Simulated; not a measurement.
**RPA@PBE/def2-TZVP run of C2H3F (ethene, fluoro-)**

Aim: the vertical ionisation energy of C2H3F (ethene, fluoro-) at RPA@PBE/def2-TZVP, from 2 runs. 

The calculation is run with an electronic-structure code.

**1. The system as given**

The species is C2H3F (6 atoms), typed as a singlet with charge 0. SMILES: `C=CF`. The coordinates come from a PBE0-D4/def2-TZVP relaxation.

Bond lengths: C1–C2 1.316 Å, C2–F3 1.336 Å, C1–H4 1.082 Å, C1–H5 1.081 Å, C2–H6 1.084 Å. Angles: C1–C2–F3 122.3°, C1–C2–H6 125.7°, F3–C2–H6 112.0°, C2–C1–H4 121.6°, C2–C1–H5 119.2°, H4–C1–H5 119.2°.

**2. The energy at RPA@PBE/def2-TZVP**

File molecule.yaml:

```yaml
crystal:
  periodic: [false, false, false]
  atoms:
    - {symbol: C, position_ang: [-0.536200, 0.076400, -0.442800]}
    - {symbol: C, position_ang: [0.490000, -0.016300, 0.376600]}
    - {symbol: F, position_ang: [0.966200, -1.192400, 0.795500]}
    - {symbol: H, position_ang: [-1.043900, -0.803300, -0.816600]}
    - {symbol: H, position_ang: [-0.880200, 1.054100, -0.749700]}
    - {symbol: H, position_ang: [1.046100, 0.817400, 0.790700]}
basis:
  gaussian:
    orbitals: def2-TZVP
hamiltonian:
  xc: pbe
correlation:
  method: rpa
  frozen_orbitals: {C: 1, F: 1, H: 0}
accuracy: high
```

Run with:

```
dft run molecule.yaml --threads 1 --pin off --max-ram 3480MiB --events-out events.jsonl --progress --plain --runs-dir runs
```

The log of the run:

```text
Warning: RAYON_NUM_THREADS=1 ignored (pool sized by the plan → 1); use --threads N
Functional definition: PBE
  name "PBE"
  parameter kappa = 0.804
  parameter beta = 0.06672455060314922
  exchange = pbe_x(kappa = kappa, mu = beta*pi^2/3)
  correlation = pbe_c(beta = beta)
1965 factors; integrals over basis functions are off by at most 4.0e-9 eV
mean field evaluation 1: about -4828.0852 eV, gradient 5.7e1 eV
mean field evaluation 2: about -4828.0723 eV, gradient 5.7e1 eV
mean field evaluation 4: about -4834.3774 eV, gradient 2.2e1 eV
mean field evaluation 8: about -4835.4325 eV, gradient 6.6e-1 eV
mean field evaluation 16: about -4835.4332 eV, gradient 6.5e-6 eV
mean field -4835.43322289 eV, -177.6988933668 hartree, gradient 4.1e-8 eV, S^2 0.000000; 0 other end points of the search recorded, 0 dependent functions left out
3 core orbitals not correlated: weight in the atoms' cores, before any rotation towards them, 1.000 or more for the frozen orbitals, at most 0.000 for the correlated occupied ones
reference -4814.47990579 eV, -176.9288731660 hartree; 9, 9 occupied and 99, 99 virtual orbitals, 1965 factors
Total energy: -4838.84393438 eV, -177.8242347022 hartree
```

Run time: 10 s. Hardware: 1 thread of Intel Xeon Platinum 8259CL at 2.50GHz (Skylake/Cascade Lake), shared host; peak memory 0.43 GiB.

**3. The doublet cation, same level**

Changes to molecule.yaml since step 2:

```diff
@@ -12,2 +12,6 @@
     orbitals: def2-TZVP
+total_charge: 1
+magnetization:
+  spin_polarized: true
+  initial_magnetization: 1
 hamiltonian:
```

Run with:

```
dft run molecule.yaml --threads 1 --pin off --max-ram 3480MiB --events-out events.jsonl --progress --plain --runs-dir runs
```

The log of the run (excerpt; [...] marks lines left out):

```text
Warning: RAYON_NUM_THREADS=1 ignored (pool sized by the plan → 1); use --threads N
[... 6 set-up lines as earlier in the session ...]
1965 factors; integrals over basis functions are off by at most 4.0e-9 eV
mean field evaluation 1: about -4816.6699 eV, gradient 4.9e1 eV
mean field evaluation 2: about -4816.6537 eV, gradient 4.9e1 eV
mean field evaluation 4: about -4821.8005 eV, gradient 2.9e1 eV
mean field evaluation 8: about -4825.0634 eV, gradient 3.0e-1 eV
mean field evaluation 16: about -4825.0638 eV, gradient 7.7e-5 eV
mean field -4825.06375872 eV, -177.3178225871 hartree, gradient 4.0e-8 eV, S^2 0.752001; 0 other end points of the search recorded, 0 dependent functions left out
3 core orbitals not correlated: weight in the atoms' cores, before any rotation towards them, 1.000 or more for the frozen orbitals, at most 0.000 for the correlated occupied ones
reference -4805.09614969 eV, -176.5840264899 hartree; 9, 8 occupied and 99, 100 virtual orbitals, 1965 factors
Total energy: -4828.24721756 eV, -177.4348125417 hartree
```

Run time: 13 s. Hardware: 1 thread of Intel Xeon Platinum 8259CL at 2.50GHz (Skylake/Cascade Lake), shared host; peak memory 0.48 GiB.

**4. What came out**

Level: RPA@PBE/def2-TZVP, 3 core orbitals frozen.

```
                                          quantity          value
                       singlet C2H3F: total energy  -177.82423 Eh
   singlet C2H3F: RPA correlation energy (valence)     -895.4 mEh
                      doublet cation: total energy  -177.43481 Eh
  doublet cation: RPA correlation energy (valence)     -850.8 mEh
                              doublet cation: ⟨S²⟩          0.752
vertical ionisation energy (to the doublet cation)      10.597 eV
```

In words: The vertical ionisation energy comes to 10.60 eV (1022 kJ/mol).
